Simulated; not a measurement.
## How the band gap of rock-salt MgSe moves with the method

No measured value is used here.

```json
[
 {"level (code)": "PBE", "value (eV)": "1.82 (indirect)"},
 {"level (code)": "r²SCAN", "value (eV)": "2.49 (indirect)"},
 {"level (code)": "r²SCANh", "value (eV)": "(withheld)"},
 {"level (code)": "Hartree–Fock", "value (eV)": "8.64 (indirect)"},
 {"level (code)": "G0W0@PBE+SOC", "value (eV)": "3.07"}
]
```

Problem. Some entries are withheld; supply them.

Solution. 
- r²SCANh, value (eV): 3.01 (indirect)

Computed values are for a static lattice. Spin–orbit coupling is included only where a level's name says +SOC; with heavier elements it mostly lowers gaps and can invert bands.  G0W0@PBE+SOC: spin–orbit coupling enters as the shift of the gap found with a semilocal functional. Values are at the measured cell. Cutoffs and k meshes differ between the levels. The program's density-functional and Hartree–Fock values are scalar-relativistic unless marked +SOC, with PAW data made under PBE.
